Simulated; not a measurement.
Work function of the (110) face (one termination) of rutile PbO₂ at several levels of theory

No measured value is used here.

| level (code) | value (eV) |
|---|---|
| PBE | 7.34 |
| PBEsol | 7.37 |
| r²SCAN | 7.56 |

Density-functional levels without +SOC have no spin–orbit coupling. Computed faces are unreconstructed. Each level is taken at its own relaxed cell. The program's density-functional and Hartree–Fock values are scalar-relativistic unless marked +SOC, with PAW data made under PBE.

The program is an electronic-structure code.
